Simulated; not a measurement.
Input file:

```yaml
crystal:
  periodic: [false, false, false]
  atoms:
    - {symbol: Cl, position_ang: [0.000000, 0.000000, -1.268333]}
    - {symbol: H, position_ang: [0.000000, 0.000000, -0.079333]}
    - {symbol: H, position_ang: [0.000000, 0.000000, 1.347667]}
basis:
  gaussian: {orbitals: 6-31G}
magnetization: {spin_polarized: false, initial_magnetization: 1}
correlation: {method: fic_mrcisd_q_relaxed, electrons: all, active_space: {window: {electrons: 1, orbitals: 2}, states: [{multiplicity: 2, weights: [0.5, 1, 0.5, 0.5]}]}}
```

```sh
$ dft run in.yaml --threads 1 --pin off --events-out ev --progress --plain --max-ram 2393MiB
```

Log:

```
316 factors; integrals over basis functions are off by at most 4.8e-8 eV
mean field evaluation 1: about -12530.3643 eV, gradient 1.2e1 eV
mean field evaluation 2: about -12530.3653 eV, gradient 1.2e1 eV
mean field evaluation 4: about -12531.2844 eV, gradient 8.2e-1 eV
mean field evaluation 8: about -12531.2877 eV, gradient 9.5e-5 eV
mean field -12531.28774044 eV, -460.5163304494 hartree, gradient 1.4e-6 eV, S^2 0.750000; 0 other end points of the search recorded, 0 dependent functions left out
reference -12531.28774044 eV, -460.5163304494 hartree; 10, 9 occupied and 7, 8 virtual orbitals, 316 factors
Error: 4 states are sought, and the space of determinants holds 2 states of this symmetry and spin
```

The run gave no result to rely on (stopped by an error).

Ran on 1 thread of Arm Neoverse V1, shared host: 0.12 s wall, 0.14 GiB peak host memory.
